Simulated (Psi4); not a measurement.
# A workflow on [OF2]+ (SMILES F[O+]F), part 2 of 2

Psi4 1.11. Earlier steps stand in the parts before.

**3. The harmonic vibrations at UM06-2X/def2-SVP (density fitting) (run 2)**

Contents of input.inp:

```
memory 1.6 GB

molecule {
  1 2
  F
  O 1 1.286147
  F 2 1.286128 1 107.81748
  symmetry c1
}

set basis def2-SVP
set reference uks
set t 400.0
set rotational_symmetry_number 2

frequencies('m06-2x')
```

The run is started by

```bash
$ psi4 input.inp input.out -n 1
```

input.out (excerpt; [...] marks lines left out):

```text
[...]
  Running in c1 symmetry.
[...]
  Nuclear repulsion =   79.869573310271662
[...]
  Multiplicity = 2
[...]
  Nalpha       = 13
  Nbeta        = 12
[...]
    Number of basis functions: 42
[...]
   @DF-UKS iter   1:  -273.68387880042775    5.20223e-01   1.58110e-02 ADIIS/DIIS
[...]
   @DF-UKS iter  14:  -273.84102921174559   -6.82121e-13   6.11092e-09 DIIS
[...]
   @S^2 Observed:                7.545730977E-01
[...]
  @DF-UKS Final Energy:  -273.84102921174559
   => Energetics <=
    Nuclear Repulsion Energy =             79.8695635615257515
    One-Electron Energy =                -528.4119440712365758
    Two-Electron Energy =                 188.5268075315593990
    DFT Exchange-Correlation Energy =     -13.8254562335941475
    Empirical Dispersion Energy =           0.0000000000000000
    VV10 Nonlocal Energy =                  0.0000000000000000
    Total Energy =                       -273.8410292117455924
  UHF NO Occupations:
  HONO-2 :   11  A 1.9995549
  HONO-1 :   12  A 1.9990980
[...]
  -Total Gradient:
     Atom            X                  Y                   Z
    ------   -----------------  -----------------  -----------------
       1        0.000075494123     0.000046926939    -0.000000082342
       2        0.000013349211    -0.000001824463    -0.000000010724
       3        0.000056661575     0.000061178127    -0.000000071639
[...]
  ==> Harmonic Vibrational Analysis <==
[...]
  Freq [cm^-1]                 625.3589           1077.6102           1200.7830
[...]
  IR activ [km/mol]             6.4793             164.9025            17.4565
[...]
  Total E_0, Enthalpy at 0 [K]                                                         -273.83441398 [Eh]
[...]
  Total H, Enthalpy at  400.00 [K]                                                     -273.82883339 [Eh]
[...]
  Total G, Gibbs energy at  400.00 [K]                                                 -273.86853967 [Eh]
[...]
```

Standard output:

```text
Warning: used thermodynamics relations inappropriate for low-frequency modes: ['625.3589']
```

It took 46 s on 1 thread of AMD EPYC 9R45 (Zen 5), shared host; peak memory 0.41 GiB.

**4. The energy at UMP2/def2-TZVPP (density fitting, density fitting for correlation) (run 3)**

Contents of job.inp:

```
memory 1600 mb

molecule mol {
  1 2
  F      0.978537    -0.314544     0.353580
  O      0.014718     0.480295     0.047869
  F     -0.889409    -0.210057    -0.552209
  units angstrom
}

set basis def2-TZVPP
set reference uhf
set num_frozen_docc 3

energy_value, wavefunction = energy('mp2', return_wfn=True)
```

The run is started by

```bash
$ psi4 -i job.inp -o job.out -n 1
```

job.out (excerpt; [...] marks lines left out):

```text
[...]
  Running in cs symmetry.
[...]
  Nuclear repulsion =   79.869559526745917
[...]
  Multiplicity = 2
[...]
  Nalpha       = 13
  Nbeta        = 12
[...]
    Number of basis functions: 93
[...]
   @DF-UHF iter   1:  -272.88999178735611    3.35335e-01   1.09561e-02 ADIIS/DIIS
[...]
   @DF-UHF iter  18:  -273.12896251775572   -1.81899e-12   5.05050e-09 DIIS
[...]
   @S^2 Observed:                7.811068790E-01
[...]
    Orbital Energies [Eh]
    ---------------------
    Alpha Occupied:
       1Ap   -26.817396     2Ap   -26.817371     3Ap   -21.349627
       4Ap    -2.289479     5Ap    -2.072856     6Ap    -1.712584
       1App   -1.359300     7Ap    -1.273578     8Ap    -1.264401
       2App   -1.137010     9Ap    -1.076705    10Ap    -1.061681
       3App   -1.035481
    Alpha Virtual:
      11Ap    -0.178287    12Ap    -0.128052    13Ap     0.177593
       4App    0.214376    14Ap     0.227852    15Ap     0.241159
      16Ap     0.400093    17Ap     0.403136     5App    0.442532
      18Ap     0.442773     6App    0.443365    19Ap     0.558417
[...]
  @DF-UHF Final Energy:  -273.12896251775572
   => Energetics <=
    Nuclear Repulsion Energy =             79.8695595267459169
    One-Electron Energy =                -529.0653714863208279
    Two-Electron Energy =                 176.0668494418192154
    Total Energy =                       -273.1289625177557241
  UHF NO Occupations:
  HONO-2 :    9 Ap 1.9943657
  HONO-1 :   10 Ap 1.9932114
  HONO-0 :    3App 1.0000000
  LUNO+0 :   11 Ap 0.0067886
  LUNO+1 :   12 Ap 0.0056343
[...]
 Multipole Moments:
 ------------------------------------------------------------------------------------
     Multipole            Electronic (a.u.)      Nuclear  (a.u.)        Total (a.u.)
 ------------------------------------------------------------------------------------
 L = 1.  Multiply by 2.5417464519 to convert [e a0] to [Debye]
 Dipole X            :         -0.0043686            0.0218135            0.0174449
 Dipole Y            :         -0.0849997            0.4254668            0.3404671
 Dipole Z            :          0.0000000            0.0000000            0.0000000
 Magnitude           :                                                    0.3409137
[...]
```

Run time: 1.8 s. Hardware: 1 thread of AMD EPYC 9R45 (Zen 5), shared host; peak memory 0.21 GiB.

**5. What came out**

This closing draws on all 2 parts.

```
                                                                          quantity             value
                                  run 1, UM06-2X/def2-SVP: total energy at the end     -273.84103 Eh
                       run 1, UM06-2X/def2-SVP: HOMO energy (highest over α and β)         -23.95 eV
                        run 1, UM06-2X/def2-SVP: LUMO energy (lowest over α and β)         -15.13 eV
                                                     run 1, UM06-2X/def2-SVP: ⟨S²⟩             0.755
                               run 2, UM06-2X/def2-SVP: lowest harmonic wavenumber          625 cm⁻¹
                              run 2, UM06-2X/def2-SVP: highest harmonic wavenumber         1201 cm⁻¹
                                        run 2, UM06-2X/def2-SVP: zero-point energy       17.4 kJ/mol
   run 2, UM06-2X/def2-SVP: ideal-gas entropy at 400 K (symmetry number 2 as used)  62.3 cal/(mol K)
                                              run 3, UMP2/def2-TZVPP: total energy     -273.83236 Eh
run 3, UMP2/def2-TZVPP: HOMO energy (Hartree–Fock orbitals) (highest over α and β)         -28.18 eV
 run 3, UMP2/def2-TZVPP: LUMO energy (Hartree–Fock orbitals) (lowest over α and β)          -9.55 eV
               run 3, UMP2/def2-TZVPP: correlation energy (3 core orbitals frozen)        -703.4 mEh
                         run 3, UMP2/def2-TZVPP: ⟨S²⟩ of the reference determinant             0.781
```

In words: The optimisation (run 1, UM06-2X/def2-SVP) took 9 steps and changed the energy by -0.322 eV. All 3 modes (run 2, UM06-2X/def2-SVP) are real, so the shape is a minimum at this level.
